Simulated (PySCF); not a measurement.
PySCF input:

```python
from pyscf import gto, scf, dft

mol = gto.M(
    atom='''
    C    -0.18304254    0.00476490    0.95552267
    Cl    0.02009756    1.53307264   -0.21289176
    Cl   -0.00577673   -1.53459387   -0.20255081
    H     0.85480124   -0.00272854    1.32938764
    ''',
    basis='def2-tzvpd',
    charge=-1,
    spin=0,
    verbose=4,
)

mf = dft.RKS(mol, xc='tpss').density_fit(auxbasis='def2-universal-jkfit')
mf.grids.level = 3
mf.conv_tol = 1e-9
mf.max_cycle = 100
mf.max_memory = 1500
mf.kernel()
if not mf.converged:
    mf = mf.newton()
    mf.kernel(mf.make_rdm1())
mf.analyze()
```

### Question
Which total energy does the run end on?

### Answer
-959.18813 Eh (TPSS/def2-TZVPD).

It need not be the lowest isomer of its formula. Whether it binds its extra electron was not tested at this geometry.
